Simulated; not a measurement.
Results of G0W0@PBEsol (plane waves, hard PAW, contour deformation, complete-basis limit) for PbCl2 (Pnma, No. 62).

Numerical settings: largest k mesh 4×2×2 (not extrapolated in the mesh).

Cell (measured lattice):

PbCl2 has the orthorhombic space group Pnma (No. 62), Pearson symbol oP12. Cell: a = 7.6204 Å, b = 4.5342 Å, c = 9.0452 Å, α = β = γ = 90.00°. Pb on 4c sees 7 Cl at 2.869–3.070 Å. Cl1 on 4c has 4 Pb at 2.952–3.070 Å (tetrahedral). Cl2 on 4c has 1 Pb at 2.869 Å and 2 Pb at 3.061 Å (trigonal pyramidal). (Neighbours: up to the widest gap in distance over summed covalent radii, below 1.35, at either atom; cation-cation and far metal-metal contacts left out.)

### Question
Estimate the band gap that the calculation returns.

### Answer

* **band gap**: 4.97 eV

Note: filled d or f shells below the valence bands can shift G0W0 gaps through exchange with them, which wasn't tested here; cell and atoms aren't relaxed at this level; the gap holds a correction of +0.23 eV to the complete basis, taken at k points off the band edges; the gap is lowered by 0.09 eV for band edges off the mesh, as the parent functional finds them.

Spin–orbit coupling is not included; with these elements it can move the gap by several tenths of an eV or more.

Computed values are for the static lattice.

The result took very roughly 6 core-hours.
